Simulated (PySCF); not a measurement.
**SiH3Cl (SiClH3): M06-2X/STO-3G**

What is the vertical ionisation energy of SiH3Cl (SiClH3) at M06-2X/STO-3G? 

The calculation is run with PySCF 2.14.0.

10 further runs of the same task are left out: 1 that didn't finish, 9 set aside as unsound or not needed.

### 1 The system as given

SiH3Cl: 5 atoms, total charge 0, spin state singlet. As SMILES, `[H][Si]([H])([H])Cl`. The shape is that of a GFN2-xTB optimisation.

Bond lengths: Si1–Cl2 2.010 Å, Si1–H3 1.458 Å, Si1–H4 1.458 Å, Si1–H5 1.458 Å. Angles: Cl2–Si1–H3 108.3°, Cl2–Si1–H4 108.2°, Cl2–Si1–H5 108.0°, H3–Si1–H4 110.8°, H3–Si1–H5 110.8°, H4–Si1–H5 110.7°.

### 2 A single-point energy at M06-2X/STO-3G

Input file input.py:

```python
# SiClH3
from pyscf import gto, dft

mol = gto.Mole()
mol.atom = '''
Si     0.000548     0.003666    -0.244549
Cl     0.020201    -0.039382     3.553876
H      2.612225     0.021184    -1.124217
H     -1.324226     2.274663    -1.070492
H     -1.308730    -2.260150    -1.114636
'''
mol.basis = 'sto-3g'
mol.unit = 'bohr'
mol.spin = 0
mol.max_memory = 1860
mol.verbose = 3
mol.build()

myscf = dft.RKS(mol)
myscf.xc = 'm06-2x'
myscf.grids.level = 5
myscf.conv_tol = 1e-10
myscf.kernel()
if not myscf.converged:
    myscf = myscf.newton().run(myscf.mo_coeff, myscf.mo_occ)

etot = myscf.e_tot
print('Final energy', etot)
```

Command:

```bash
$ OMP_NUM_THREADS=1 python input.py
```

The program printed:

```text
converged SCF energy = -743.185862516464
Final energy -743.1858625164637
```

Run time: 3.6 s. Hardware: 1 thread of Arm Neoverse V1, shared host; peak memory 0.21 GiB.

### 3 The doublet cation at the same level

Input file geometry.xyz:

```xyz
5

Si     0.000290     0.001940    -0.129410
Cl     0.010690    -0.020840     1.880630
H      1.382330     0.011210    -0.594910
H     -0.700750     1.203700    -0.566480
H     -0.692550    -1.196020    -0.589840
```

Input file run.py:

```python
from pyscf import gto, dft

molecule = gto.M(
    atom='geometry.xyz',
    charge=1,
    basis='sto-3g',
    max_memory=1860,
    verbose=3,
    spin=1,
)

ks = dft.UKS(molecule, xc='m06-2x')
ks.grids.level = 5
ks.conv_tol = 1e-10
ks.kernel()
if not ks.converged:
    ks = ks.newton().run(ks.mo_coeff, ks.mo_occ)

etot = ks.e_tot
print('Final energy', etot)
```

Command:

```bash
$ OMP_NUM_THREADS=1 python run.py
```

The program printed:

```text
converged SCF energy = -742.804466832983  <S^2> = 0.75359365  2S+1 = 2.0035904
Final energy -742.8044668329829
```

Run time: 22 s. Hardware: 1 thread of Arm Neoverse V1, shared host; peak memory 0.22 GiB.

### 4 What came out

At M06-2X/STO-3G:

| quantity | value |
| --- | --- |
| singlet SiH3Cl: total energy | -743.18586 Eh |
| singlet SiH3Cl: dipole moment | 2.55 D |
| singlet SiH3Cl: HOMO energy | -8.04 eV |
| singlet SiH3Cl: LUMO energy | 6.12 eV |
| singlet SiH3Cl: HOMO–LUMO gap | 14.16 eV |
| doublet cation: total energy | -742.80447 Eh |
| doublet cation: HOMO energy (highest over α and β) | -16.56 eV |
| doublet cation: LUMO energy (lowest over α and β) | -12.66 eV |
| doublet cation: ⟨S²⟩ | 0.754 |
| vertical ionisation energy (to the doublet cation) | 10.378 eV |

What this shows: The vertical ionisation energy comes to 10.38 eV (239 kcal/mol). The negative HOMO energy of the first species, 8.04 eV, lies 2.34 eV below that difference. In a minimal basis such a difference can be off by several eV, whatever the method. Mulliken charges (doublet cation) run from +0.01 on H3 to +0.71 on Si1; they depend strongly on the basis.
